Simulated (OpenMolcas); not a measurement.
**C4H5NS (2-methylthiazole): a chain of runs**

We compute the energy (singlet C4H5NS, HF/ANO-XS-MB), then the energy (singlet C4H5NS, CASSCF(10,10)/ANO-XS-VDZP), then a single-point energy (singlet C4H5NS, CASPT2(10,10)/ANO-XS-VDZP), then a single-point energy (triplet C4H5NS, CASPT2(10,10)/ANO-XS-VDZP) of C4H5NS. 

Program for the calculation: OpenMolcas 26.06.

### Step 1. The molecule

C4H5NS: 11 atoms, total charge 0, spin state singlet. As SMILES, `Cc1nccs1`. Geometry: relaxed at GFN2-xTB.

Bond lengths: C1–C2 1.480 Å, C2–N3 1.281 Å, N3–C4 1.354 Å, C4–C5 1.356 Å, C2–S6 1.761 Å, C5–S6 1.721 Å, C1–H7 1.086 Å, C1–H8 1.089 Å, C1–H9 1.089 Å, C4–H10 1.075 Å, C5–H11 1.071 Å. Some angles: C1–C2–N3 125.3°, C1–C2–S6 121.1°, N3–C2–S6 113.7°, C2–N3–C4 112.5°, N3–C4–C5 115.2°, C4–C5–S6 110.3°, C2–S6–C5 88.2°, C2–C1–H7 109.1°, C2–C1–H8 110.5°, C2–C1–H9 110.4°.

### Step 2. The energy at HF/ANO-XS-MB (DKH2) (run 1)

Contents of step1.input:

```
&GATEWAY
Coord
11
bohr
C     -1.23151562    -1.44150199     3.14898292
C     -0.31906136    -0.33637125     0.74714102
N      1.93880231    -0.52101639    -0.10741203
C      2.24076165     0.67856286    -2.34826817
C      0.14297668     1.83276978    -3.26147832
S     -2.35622392     1.40697669    -1.22424017
H      0.30549313    -2.46509104     4.04558238
H     -2.79870329    -2.72829209     2.79953477
H     -1.89407249     0.03951417     4.41515612
H      4.06357257     0.64700443    -3.24290231
H     -0.09201077     2.88744483    -4.97209620
Basis=ANO-XS-MB
Group=NoSym
&SEWARD
Relativistic=R02E00
&SCF
PrOrbitals=0
```

On the command line:

```
$ export MOLCAS_MEM=1860
$ pymolcas step1.input > step1.log
```

The program printed:

```text
--- Start Module: gateway ---
[...]
--- Stop Module: gateway /rc=_RC_ALL_IS_WELL_ ---
--- Start Module: seward ---
[...]
      Basis functions           39
--- Stop Module: seward /rc=_RC_ALL_IS_WELL_ ---
[...]
--- Start Module: scf ---
[...]
       Convergence after  13 Iterations
[...]
::    Total SCF energy                               -606.8876921773
[...]
      Total spin, S                                     0.0000000000
[...]
      Total electronic charge=   52.000000
      Total            charge=   -0.000000
[...]
      Dipole Moment (debye):
      Origin of the operator (angstrom)=   -0.2063    0.2397   -0.3107
                   X= -8.3162E-01               Y=  2.9083E-01               Z= -6.7774E-02           Total=  8.8361E-01
      Quadrupole Moment (debye*angstrom):
[...]
--- Stop Module: scf /rc=_RC_ALL_IS_WELL_ ---
[...]
```

It took 2.3 s on 1 thread of Arm Neoverse V1, shared host; peak memory 0.38 GiB.

### Step 3. The energy at CASSCF(10,10)/ANO-XS-VDZP (DKH2, RICD fitting) (run 2)

Contents of step2.input:

```
* C4H5NS CASSCF
&GATEWAY
Coord
11
bohr
C     -1.23151562    -1.44150199     3.14898292
C     -0.31906136    -0.33637125     0.74714102
N      1.93880231    -0.52101639    -0.10741203
C      2.24076165     0.67856286    -2.34826817
C      0.14297668     1.83276978    -3.26147832
S     -2.35622392     1.40697669    -1.22424017
H      0.30549313    -2.46509104     4.04558238
H     -2.79870329    -2.72829209     2.79953477
H     -1.89407249     0.03951417     4.41515612
H      4.06357257     0.64700443    -3.24290231
H     -0.09201077     2.88744483    -4.97209620
Basis=ANO-XS-MB
Group=NoSym
&SEWARD
Relativistic=R02E00
&RASSCF
FileOrb=$CurrDir/step1.ScfOrb
Spin=1
Nactel=10 0 0
Inactive=21
Ras2=10
OrbListing=Nothing
>>> COPY $Project.RunFile RUNFIL1
>>> COPY $Project.RasOrb INPORB
&GATEWAY
Coord
11
bohr
C     -1.23151562    -1.44150199     3.14898292
C     -0.31906136    -0.33637125     0.74714102
N      1.93880231    -0.52101639    -0.10741203
C      2.24076165     0.67856286    -2.34826817
C      0.14297668     1.83276978    -3.26147832
S     -2.35622392     1.40697669    -1.22424017
H      0.30549313    -2.46509104     4.04558238
H     -2.79870329    -2.72829209     2.79953477
H     -1.89407249     0.03951417     4.41515612
H      4.06357257     0.64700443    -3.24290231
H     -0.09201077     2.88744483    -4.97209620
Basis=ANO-XS-VDZP
Group=NoSym
RICD
&SEWARD
Relativistic=R02E00
>>> COPY $Project.RunFile RUNFIL2
&EXPBAS
&RASSCF
FileOrb=$Project.ExpOrb
Spin=1
Nactel=10 0 0
Inactive=21
Ras2=10
OrbListing=Nothing
OrbAppear=Compact
```

On the command line:

```
$ export MOLCAS_MEM=1860
$ pymolcas step2.input > step2.log
```

The program printed:

```text
--- Start Module: gateway ---
[...]
--- Stop Module: gateway /rc=_RC_ALL_IS_WELL_ ---
[...]
      Basis functions           39
[...]
      Number of active orbitals                 10
[...]
      Spin quantum number                      0.0
[...]
      Active orbitals                           10
[...]
      Number of CSFs                         19404
[...]
      Number of root(s) required                 1
[...]
 ###    WARNING: Large orbital rotation.                                     ###
 ###############################################################################
      Molecular orbital  31 of symmetry 1 MO space 2  weight is    0.358705
[...]
      Convergence after 19 iterations
[...]
      printout of CI-coefficients larger than  0.05 for root  1
      energy=    -607.004580
      conf/sym  1111111111     Coeff  Weight
             1  2222200000   0.94343 0.89006
            27  2222020000  -0.14706 0.02163
            32  2222000200  -0.06739 0.00454
            45  222udu0d00   0.14891 0.02218
            93  u222du00d0  -0.05020 0.00252
           102  2220220000  -0.05342 0.00285
[...]
      Natural orbitals and occupation numbers for root  1
      sym 1:   1.970112   1.976060   1.984470   1.939706   1.900649   0.094651   0.028666   0.064981   0.024210   0.016494
      ************************************************************************************************************************
      *                                                    Final results                                                     *
[...]
::    RASSCF root number  1 Total energy:   -607.00458037
[...]
      Basis functions          113
[...]
--- Start Module: expbas ---
[...]
--- Stop Module: expbas /rc=_RC_ALL_IS_WELL_ ---
--- Start Module: rasscf ---
[...]
      Convergence after 16 iterations
[...]
      Natural orbitals and occupation numbers for root  1
      sym 1:   1.973188   1.977961   1.983442   1.950887   1.917914   0.076245   0.025359   0.054966   0.022126   0.017911
      ************************************************************************************************************************
      *                                                    Final results                                                     *
[...]
::    RASSCF root number  1 Total energy:   -607.61907623
[...]
      Total electronic charge=   52.000000
      Total            charge=   -0.000000
[...]
      Dipole Moment (debye):
      Origin of the operator (angstrom)=   -0.2063    0.2397   -0.3107
                   X= -6.0835E-01               Y=  3.6494E-01               Z= -3.1235E-01           Total=  7.7514E-01
      Quadrupole Moment (debye*angstrom):
[...]
--- Stop Module: rasscf /rc=_RC_ALL_IS_WELL_ ---
[...]
```

Run time: 22 s. Hardware: 1 thread of Arm Neoverse V1, shared host; peak memory 0.38 GiB.

Run 3 isn't shown in full; the table further down has it.

### Step 4. The triplet: a single-point energy at CASPT2(10,10)/ANO-XS-VDZP (DKH2, RICD fitting, ipea shift 0.25 Eh, pt2 variant SS) (run 4)

Contents of step4.inp:

```
* C4H5NS CASPT2
>>> EXPORT MOLCAS_PRINT=2

&gateway
 coord
 11
 angstrom
 C       -0.651690      -0.762810       1.666370
 C       -0.168840      -0.178000       0.395370
 N        1.025970      -0.275710      -0.056840
 C        1.185760       0.359080      -1.242650
 C        0.075660       0.969860      -1.725900
 S       -1.246860       0.744540      -0.647840
 H        0.161660      -1.304470       2.140830
 H       -1.481010      -1.443750       1.481450
 H       -1.002300       0.020910       2.336400
 H        2.150350       0.342380      -1.716070
 H       -0.048690       1.527970      -2.631120
 basis
 ANO-XS-VDZP
 group
 NoSym
 ricd

&seward
 relativistic
 R02E00

&rasscf
 fileorb
 $CurrDir/step2.RasOrb
 spin
 3
 nactel
 10 0 0
 inactive
 21
 ras2
 10
 orblisting
 Nothing
 orbappear
 Compact

&caspt2
 imaginary
 0.2
```

On the command line:

```
$ export MOLCAS_MEM=1860
$ pymolcas step4.inp > step4.log
```

The program printed:

```text
--- Start Module: gateway ---
[...]
--- Stop Module: gateway /rc=_RC_ALL_IS_WELL_ ---
[...]
      Basis functions          113
[...]
--- Start Module: rasscf ---
[...]
      Number of active orbitals                 10
[...]
      Spin quantum number                      1.0
[...]
      Active orbitals                           10
[...]
      Number of CSFs                         29700
[...]
      Number of root(s) required                 1
[...]
      Convergence after 13 iterations
[...]
      printout of CI-coefficients larger than  0.05 for root  1
      energy=    -607.463791
      conf/sym  1111111111     Coeff  Weight
             1  2222uu0000   0.93850 0.88078
             8  222u200u00  -0.21415 0.04586
            77  22202u0u00   0.07116 0.00506
           184  222uu00200   0.05722 0.00327
           428  222u020u00   0.08531 0.00728
           633  2220uu0200  -0.12300 0.01513
[...]
      Natural orbitals and occupation numbers for root  1
      sym 1:   1.972767   1.978439   1.986122   1.891437   1.045905   0.953847   0.026169   0.109221   0.022383   0.013708
      ************************************************************************************************************************
      *                                                    Final results                                                     *
[...]
::    RASSCF root number  1 Total energy:   -607.46379081
[...]
      Total electronic charge=   52.000000
      Total            charge=   -0.000000
[...]
      Dipole Moment (debye):
      Origin of the operator (angstrom)=   -0.2063    0.2397   -0.3107
                   X=  2.3229E-01               Y=  4.1566E-01               Z= -8.3925E-01           Total=  9.6492E-01
      Quadrupole Moment (debye*angstrom):
[...]
--- Stop Module: rasscf /rc=_RC_ALL_IS_WELL_ ---
[...]
--- Start Module: caspt2 ---
[...]
      E2 (Variational):          -0.7110757923
      Total energy:            -608.1748665984
[...]
      Reference weight:           0.80068
[...]
::    CASPT2 Root  1     Total energy:   -608.17486660
[...]
--- Stop Module: caspt2 /rc=_RC_ALL_IS_WELL_ ---
[...]
```

Wall time 31 s (1 thread of Arm Neoverse V1, shared host); peak memory 0.1 GiB.

### Step 5. The series

```
run                                                                               level  integral approximation      active rule  partner  energy (Eh)  dipole moment (D) of the reference  wall time
  1                                                                 HF/ANO-XS-MB (DKH2)                    none                –     base  -606.887692                                0.88      2.3 s
  2                                      CASSCF(10,10)/ANO-XS-VDZP (DKH2, RICD fitting)                    RICD  frontier window     base  -607.619076                                0.78       22 s
  3  CASPT2(10,10)/ANO-XS-VDZP (DKH2, RICD fitting, ipea shift 0.25 Eh, pt2 variant SS)                    RICD  frontier window     base  -608.325412                                0.78       25 s
  4  CASPT2(10,10)/ANO-XS-VDZP (DKH2, RICD fitting, ipea shift 0.25 Eh, pt2 variant SS)                    RICD  frontier window  triplet  -608.174867                                0.96       31 s
```

### Step 6. Results

| quantity | value |
| --- | --- |
| triplet: total energy | -608.17487 Eh |
| triplet: dipole moment (CASSCF density) | 0.96 D |
| vertical energy of the triplet above the singlet | 4.097 eV |

At this shape the triplet lies 4.10 eV (94 kcal/mol) above the singlet. In run 1 the basis is minimal, so the values are rough. All runs together took 80 s, the longest 31 s.
